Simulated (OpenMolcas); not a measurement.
# One shape, several levels: doublet [P2H4]+

We compute a comparison of 6 runs (UB3LYP/6-31G*, U-r2SCAN/aug-cc-pVDZ, UB3LYP/aug-cc-pVDZ, UBHLYP/aug-cc-pVDZ, UPBE0/aug-cc-pVDZ, ROMP2/aug-cc-pVDZ) of doublet [P2H4]+. 

The results are computed with OpenMolcas 26.06.

**1. The structure to begin with**

The species is [P2H4]+ (6 atoms), meant as a doublet with charge +1. As SMILES of the parent species, `PP`. Geometry: relaxed at PBE0-D4/def2-TZVP. This is one conformer, not always the lowest. That shape belongs to the parent species and isn't relaxed for this state.

Bond lengths: P1–P2 2.227 Å, P1–H3 1.422 Å, P1–H4 1.422 Å, P2–H5 1.422 Å, P2–H6 1.422 Å. Angles: P1–P2–H5 93.6°, P1–P2–H6 93.6°, P2–P1–H3 93.6°, P2–P1–H4 93.6°, H5–P2–H6 92.0°, H3–P1–H4 92.0°.

**2. The energy at UB3LYP/6-31G(d) (spherical functions) (run 1)**

Contents of calc.input:

```
&GATEWAY
BasLib=$CurrDir
Coord
6
angstrom
P        0.365100      -1.048800      -0.082300
P       -0.365200       1.049100       0.078100
H       -0.497000      -1.521600       0.945000
H       -0.572100      -1.392900      -1.094900
H        0.502800       1.524600      -0.942900
H        0.566400       1.389600       1.097000
Basis=6-31Gs
Group=NoSym
&SEWARD
GridInput
Grid=UltraFine
End of Grid
&SCF
UHF
Charge=1
Spin=2
KSDFT=B3LYP
Thresholds=1e-10 1e-07 1e-07 1e-05
PrOrbitals=0
```

The basis set 6-31G* is read from a file made from the Basis Set Exchange's data (not shown).

The run is started by

```
$ export MOLCAS_MEM=1860
$ pymolcas calc.input > calc.log
```

The program printed:

```text
--- Start Module: gateway ---
[...]
--- Stop Module: gateway /rc=_RC_ALL_IS_WELL_ ---
--- Start Module: seward ---
[...]
      Basis functions           44
--- Stop Module: seward /rc=_RC_ALL_IS_WELL_ ---
--- Start Module: scf ---
[...]
       Convergence after  21 Iterations
[...]
::    Total KS-DFT energy                            -684.7574086607
[...]
      Total spin, S                                     0.5044674310
[...]
      Total electronic charge=   33.000000
      Total            charge=    1.000000
[...]
      Dipole Moment (debye):
      Origin of the operator (angstrom)=   -0.0000    0.0001   -0.0019
                   X=  6.5691E-05               Y= -9.7328E-05               Z=  3.0910E-03           Total=  3.0932E-03
      Center of Charge (angstrom)
[...]
--- Stop Module: scf /rc=_RC_ALL_IS_WELL_ ---
[...]
```

Run time: 17 s. Hardware: 1 thread of Arm Neoverse V2, shared host; peak memory 0.38 GiB.

**3. The energy at U-r2SCAN/aug-cc-pVDZ (run 2)**

Contents of run.inp:

```
>>> EXPORT MOLCAS_PRINT=2
&GATEWAY
BasLib
$CurrDir
BasisSet
P.aug-cc-pVDZ....
P1 0.365100 -1.048800 -0.082300 angstrom
P2 -0.365200 1.049100 0.078100 angstrom
End of Basis
BasisSet
H.aug-cc-pVDZ....
H3 -0.497000 -1.521600 0.945000 angstrom
H4 -0.572100 -1.392900 -1.094900 angstrom
H5 0.502800 1.524600 -0.942900 angstrom
H6 0.566400 1.389600 1.097000 angstrom
End of Basis
&SEWARD
GridInput
Grid=UltraFine
End of Grid
&SCF
UHF
Charge
1
Spin
2
KSDFT
2
1.0 MGGA_X_R2SCAN
1.0 MGGA_C_R2SCAN
Thresholds
1e-10 1e-07 1e-07 1e-05
PrOrbitals
1
```

The basis set aug-cc-pVDZ is read from a file made from the Basis Set Exchange's data (not shown).

The run is started by

```
$ export MOLCAS_MEM=1860
$ pymolcas run.inp > run.log
```

The program printed:

```text
--- Start Module: gateway ---
[...]
--- Stop Module: gateway /rc=_RC_ALL_IS_WELL_ ---
--- Start Module: seward ---
[...]
      Basis functions           90
--- Stop Module: seward /rc=_RC_ALL_IS_WELL_ ---
[...]
--- Start Module: scf ---
[...]
       Convergence after  19 Iterations
[...]
::    Total KS-DFT energy                            -684.7123713741
[...]
      Total spin, S                                     0.5064201936
[...]
      Total electronic charge=   33.000000
      Total            charge=    1.000000
[...]
      Dipole Moment (debye):
      Origin of the operator (angstrom)=   -0.0000    0.0001   -0.0019
                   X=  5.9887E-05               Y= -1.2219E-04               Z=  3.2061E-03           Total=  3.2090E-03
      Center of Charge (angstrom)
[...]
--- Stop Module: scf /rc=_RC_ALL_IS_WELL_ ---
[...]
```

It took 84 s on 1 thread of Arm Neoverse V2, shared host; peak memory 0.49 GiB.

Runs 3 to 5 aren't shown in full; the table further down has their settings and results.

**4. A single-point energy at ROMP2/aug-cc-pVDZ (run 6)**

Contents of job.input:

```
&gateway
 baslib
 $CurrDir
 coord
 6
 angstrom
 P        0.365100      -1.048800      -0.082300
 P       -0.365200       1.049100       0.078100
 H       -0.497000      -1.521600       0.945000
 H       -0.572100      -1.392900      -1.094900
 H        0.502800       1.524600      -0.942900
 H        0.566400       1.389600       1.097000
 basis
 aug-cc-pVDZ
 group
 NoSym

&seward

&scf
 uhf
 charge
 1
 spin
 2
 thresholds
 1e-10 1e-07 1e-07 1e-05
 prorbitals
 1 1

&rasscf
 fileorb
 $Project.UnaOrb
 spin
 2
 nactel
 1 0 0
 inactive
 16
 ras2
 1
 outorbitals
 Canonical
 orblisting
 Few

&caspt2
 ipea
 0.0
 frozen
 10
```

The basis set aug-cc-pVDZ is read from a file made from the Basis Set Exchange's data (not shown).

The run is started by

```
$ export MOLCAS_MEM=1860
$ pymolcas job.input > job.log
```

The program printed:

```text
--- Start Module: gateway ---
[...]
--- Stop Module: gateway /rc=_RC_ALL_IS_WELL_ ---
[...]
      Basis functions           90
[...]
       Convergence after  18 Iterations
[...]
::    Total SCF energy                               -683.4933149310
[...]
      Total spin, S                                     0.5388601789
[...]
--- Start Module: rasscf ---
[...]
      Number of active orbitals                  1
[...]
      Spin quantum number                      0.5
[...]
      Active orbitals                            1
[...]
      Number of CSFs                             1
[...]
      Number of root(s) required                 1
[...]
      Convergence after 12 iterations
[...]
      printout of CI-coefficients larger than  0.05 for root  1
      energy=    -683.480703
      conf/sym  1     Coeff  Weight
             1  u   1.00000 1.00000
      Natural orbitals and occupation numbers for root  1
      sym 1:   1.000000
      ************************************************************************************************************************
      *                                                    Final results                                                     *
[...]
::    RASSCF root number  1 Total energy:   -683.48070319
[...]
      Total electronic charge=   33.000000
      Total            charge=    1.000000
[...]
      Dipole Moment (debye):
      Origin of the operator (angstrom)=   -0.0000    0.0001   -0.0019
                   X= -6.6373E-05               Y=  1.3078E-04               Z=  3.0044E-03           Total=  3.0080E-03
      Center of Charge (angstrom)
[...]
--- Stop Module: rasscf /rc=_RC_ALL_IS_WELL_ ---
[...]
--- Start Module: caspt2 ---
[...]
 ###    WARNING: User changed nr of frozen orbitals.                         ###
 ###############################################################################
[...]
      E2 (Variational):          -0.2613317751
      Total energy:            -683.7420349638
[...]
      Reference weight:           0.87413
[...]
::    CASPT2 Root  1     Total energy:   -683.74203496
[...]
--- Stop Module: caspt2 /rc=_RC_ALL_IS_WELL_ ---
[...]
```

Wall time 13 s (1 thread of Arm Neoverse V2, shared host); peak memory 0.49 GiB.

**5. Overview of the runs**

| run | level | integration grid | frozen core orbitals | energy (Eh) | HOMO energy (eV) | LUMO energy (eV) | ⟨S²⟩ | wall time |
| --- | --- | --- | --- | --- | --- | --- | --- | --- |
| 1 | UB3LYP/6-31G* (spherical functions) | UltraFine | – | -684.757409 | -14.12 | -11.46 | 0.759 | 17 s |
| 2 | U-r2SCAN/aug-cc-pVDZ | UltraFine | – | -684.712371 | -13.52 | -11.79 | 0.763 | 84 s |
| 3 | UB3LYP/aug-cc-pVDZ | UltraFine | – | -684.805902 | -14.08 | -11.42 | 0.760 | 47 s |
| 4 | UBHLYP/aug-cc-pVDZ | UltraFine | – | -684.758431 | -15.42 | -10.22 | 0.774 | 47 s |
| 5 | UPBE0/aug-cc-pVDZ | UltraFine | – | -684.505212 | -14.37 | -11.13 | 0.765 | 45 s |
| 6 | ROMP2/aug-cc-pVDZ | – | 10 | -683.742035 | – | – | – | 13 s |

**6. Results**

| quantity | value |
| --- | --- |
| run 6: total energy | -683.74203 Eh |

What this shows: Totals of different functionals can't be ranked against each other. All runs together took 4.2 min, the longest 84 s.
